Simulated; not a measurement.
Born–Oppenheimer molecular dynamics of BFH$_{3}$Si (6 atoms, charge 0, multiplicity 2). It starts from a relaxed structure.

All numbers below come from UKS BHLYP-D4/cc-pVDZ.

- ensemble: NVT, Langevin thermostat
- time step: 4 fs
- steps asked: 40
- set temperature: 200 K
- friction: 0.01 /fs
- seed: 562214

First frame:

```xyz
6
Properties=species:S:1:pos:R:3
F -0.545 -2.322 0.585
B 0.272 -1.301 0.647
Si 0.065 0.550 -0.174
H -1.178 0.804 -0.958
H 1.248 0.752 -1.052
H 0.138 1.517 0.953
```

What does the run give?

The run went to its last step.

| Property | Result |
| --- | --- |
| steps done | 40 |
| time covered | 160 fs |
| mean temperature over the second half | 7298 K |
| spread of the potential energy over the second half | 403.7 meV per atom |
| mean potential energy of the second half above the start | 584.5 meV per atom |

The temperature shot up to 23000 K, far beyond the bath's, so the integration failed: the time step of 4 fs is too long for the fastest motions that this run met, and the later frames carry no physical meaning.

What happens to the structure?

Parted: Si3–H4 1.49 → 9.42 Å, Si3–H5 1.49 → 15.54 Å. It ends as BFHSi + H + H. Pairs count as bonded within 1.25 times the sum of covalent radii (0.12 Å more for H–H). This is one draw of velocities; another would differ in detail.

How do temperature and energy run in time?


```
time (fs)  T (K)  potential energy less start (eV)
        0    167                             0.000
       16    106                             0.192
       32    240                             0.155
       48    317                             0.488
       64    409                             0.893
       80    398                             0.751
       96    373                             0.773
      112   4243                             2.472
      128   3201                             3.850
      144  19631                             6.159
      160  14912                             5.927
```

The run took 65 s on 1 thread of Intel(R) Xeon(R) 6975P-C (Granite Rapids) (shared host), peak memory 0.16 GiB.
